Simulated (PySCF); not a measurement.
# UHF/3-21G run of [O2]− (superoxide)

Aim: the vertical doublet–quartet gap of [O2]− (superoxide) at UHF/3-21G, from 2 runs. The job is set up through a Python script.

The results are computed with PySCF 2.14.0.

2 further runs of the same task are left out: 2 set aside as unsound or not needed. Runs told in other sessions of the task aren't counted.

## (1) Starting point

[O2]− has 2 atoms, charge -1, and is taken as a doublet. As SMILES, `[O][O-]`. The coordinates come from a GFN2-xTB relaxation.

Bond lengths: O1–O2 1.341 Å.

## (2) The energy at UHF/3-21G

The input, job.py:

```python
# superoxide
from pyscf import gto, scf

mol = gto.M(
    atom='''
O    0.000000   0.000000   0.000000
O    0.000000   0.000000   1.341480
''',
    basis='3-21g',
    max_memory=1860,
    verbose=4,
    charge=-1,
    spin=1,
)

mf = scf.UHF(mol)
mf.conv_tol = 1e-10
mf.kernel()
if not mf.converged:
    mf = mf.newton().run(mf.mo_coeff, mf.mo_occ)

energy = mf.e_tot
print(f'total energy: {energy:.8f} hartree')
```

The run is started by

```sh
$ OMP_NUM_THREADS=1 python job.py
```

Output:

```text
PySCF version 2.14.0

[INPUT] num. atoms = 2
[INPUT] num. electrons = 17
[INPUT] charge = -1
[INPUT] spin (= nelec alpha-beta = 2S) = 1
[INPUT] symmetry False subgroup None
[INPUT] Mole.unit = angstrom
[INPUT] Symbol           X                Y                Z      unit          X                Y                Z       unit  Magmom
[INPUT]  1 O      0.000000000000   0.000000000000   0.000000000000 AA    0.000000000000   0.000000000000   0.000000000000 Bohr   0.0
[INPUT]  2 O      0.000000000000   0.000000000000   1.341480000000 AA    0.000000000000   0.000000000000   2.535029801582 Bohr   0.0

nuclear repulsion = 25.246251527328
number of shells = 10
number of NR pGTOs = 30
number of NR cGTOs = 18
basis = 3-21g
ecp = {}

[... 19 lines left out ...]
WARN: beta  nocc = 8  HOMO -0.244529312337731 >= LUMO -0.244529312337727
[... 34 lines left out ...]
converged SCF energy = -148.722420795629  <S^2> = 0.75699316  2S+1 = 2.006981
total energy: -148.72242080 hartree
```

It took 0.6 s on 1 thread of Arm Neoverse V1, shared host; peak memory 0.099 GiB.

## (3) The quartet at the same level

The input, calc.py:

```python
from pyscf import gto

mol = gto.M(
    atom='''
O      0.000000     0.000000     0.000000
O      0.000000     0.000000     2.535030
''',
    max_memory=1860,
    verbose=3,
    unit='bohr',
    basis='3-21g',
    charge=-1,
    spin=3,
)

mf = mol.UHF()
mf.conv_tol = 1e-10
mf.kernel()
if not mf.converged:
    mf = mf.newton().run(mf.mo_coeff, mf.mo_occ)

etot = mf.e_tot
print(f'total energy: {etot:.8f} hartree')
```

The run is started by

```sh
$ OMP_NUM_THREADS=1 python calc.py
```

Output:

```text
WARN: HOMO 0.177709066616743 >= LUMO -0.244529341556911

converged SCF energy = -148.520124832664  <S^2> = 3.7729772  2S+1 = 4.0114722
total energy: -148.52012483 hartree
```

Wall time 0.74 s (1 thread of Arm Neoverse V1, shared host); peak memory 0.12 GiB.

## (4) Summary of results

At UHF/3-21G:

| quantity | value |
| --- | --- |
| doublet: total energy | -148.72242 Eh |
| doublet: HOMO energy (highest over α and β) | -0.12 eV |
| doublet: LUMO energy (lowest over α and β) | 14.04 eV |
| doublet: ⟨S²⟩ | 0.757 |
| quartet: total energy | -148.52012 Eh |
| quartet: HOMO energy (highest over α and β) | 5.10 eV |
| quartet: LUMO energy (lowest over α and β) | 15.33 eV |
| quartet: ⟨S²⟩ | 3.773 |
| vertical energy of the quartet above the doublet | 5.505 eV |

In words: At this shape the quartet lies 5.50 eV (531 kJ/mol) above the doublet. For an anion a state so high probably lies above electron detachment. The HOMO (quartet) lies at positive energy, 5.10 eV: the electron is unbound at this level or held by a compact basis; values depend on the basis.
